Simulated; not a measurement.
Input file:

```yaml
crystal:
  periodic: [false, false, false]
  atoms:
    - {symbol: Se, position_ang: [0.000000, 0.000000, 0.000000]}
    - {symbol: Li, position_ang: [0.000000, 0.000000, 2.568200]}
basis:
  gaussian: {orbitals: pcseg-2, point_charges: [{charge: 0.50, position_ang: [3.014, -0.626, -0.560]}]}
total_charge: 1
correlation: {method: sc_nevpt2, electrons: outside_noble_gas, active_space: {window: {electrons: 2, orbitals: 2}, states: [{multiplicity: 1, irrep: E1u, weights: [1]}]}}
```

```sh
$ dft run in.yaml --threads 1 --pin off --events-out ev --progress --plain --max-ram 2393MiB
```

Question: One thing in this input was set wrong on purpose, beside settings that are merely unusual. What is the gravest fault, and what does the program do?

Answer: Irrep not in the group. How the run ends: stopped by an error.
```
the irreps are read with x along [-0.000, -0.000, 1.000], y along [0.979, -0.203, 0.000] and z along [0.203, 0.979, 0.000] of the geometry given
728 factors; integrals over basis functions are off by at most 2.3e-7 eV
mean field evaluation 1: about -65496.7231 eV, gradient 1.4e1 eV
mean field evaluation 2: about -65496.7376 eV, gradient 1.4e1 eV
mean field evaluation 4: about -65497.1702 eV, gradient 5.4e-1 eV
mean field evaluation 8: about -65497.1729 eV, gradient 1.3e-3 eV
mean field evaluation 16: about -65496.7152 eV, gradient 5.9e-1 eV
mean field evaluation 32: about -65497.1724 eV, gradient 2.1e-1 eV
mean field evaluation 64: about -65496.7180 eV, gradient 6.4e-5 eV
mean field -65497.17285423 eV, -2406.9767068148 hartree, gradient 7.9e-7 eV, S^2 0.000000; 8 other end points of the search recorded, 0 dependent functions left out; unrestricted orbitals would lower it
reference -65497.17285423 eV, -2406.9767068148 hartree; 18, 18 occupied and 40, 40 virtual orbitals, 728 factors
Error: the irrep E1u is not accepted for these orbitals, which take A', A'', or 1 to 2
```

Cost: the run behind this (2 atoms in its input) lasted 0.96 s of wall time on one thread of Arm Neoverse V2. The host was shared with other jobs. The program was a development build.
